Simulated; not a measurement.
Born–Oppenheimer molecular dynamics of C2H4 + C3H6 (15 atoms, charge 0, multiplicity 1). It starts from a relaxed structure.

Theory: UKS PBE/STO-3G.

- ensemble: NVT, Langevin thermostat
- time step: 0.25 fs
- steps asked: 333
- set temperature: 700 K
- friction: 0.02 /fs
- seed: 24535

First frame:

```xyz
15
Properties=species:S:1:pos:R:3
C 0.156 -0.582 -2.606
C -0.110 0.661 -2.180
H -0.639 -1.263 -2.953
H 1.182 -0.983 -2.633
H 0.685 1.343 -1.836
H -1.137 1.063 -2.155
C 0.724 -0.509 1.548
C -0.802 -0.409 1.469
C 0.032 0.838 1.774
H 1.166 -1.016 2.418
H 1.277 -0.652 0.607
H -1.394 -0.849 2.286
H -1.268 -0.484 0.475
H 0.122 1.603 0.988
H 0.006 1.241 2.798
```

What does the run give?

The run went to its last step.

```json
{"steps done": "333", "time covered": "83.25 fs", "mean temperature over the second half": "701 K", "spread of the potential energy over the second half": "13.1 meV per atom", "mean potential energy of the second half above the start": "68.4 meV per atom"}
```

A run of 0.083 ps of so small a system gives no equilibrium averages. Limits of this set-up: minimal basis.

What happens to the structure?

The same pairs are bonded in the first frame and the last. Pairs count as bonded within 1.25 times the sum of covalent radii (0.12 Å more for H–H). The details hang on the random start.

How do temperature and energy run in time?


```
time (fs)  T (K)  potential energy less start (eV)
      0.0    653                             0.000
      6.8    324                             1.024
     13.5    728                             0.526
     20.2    554                             0.910
     27.0    511                             0.806
     33.8    434                             0.795
     40.5    824                             0.636
     47.2    524                             1.368
     54.0    768                             1.029
     60.8    746                             0.901
     67.5    521                             1.434
     74.2    872                             0.660
     81.0    767                             0.978
```

Time of the run: 19 min on 1 thread of Arm Neoverse V1, on a shared host, peak memory 0.12 GiB.
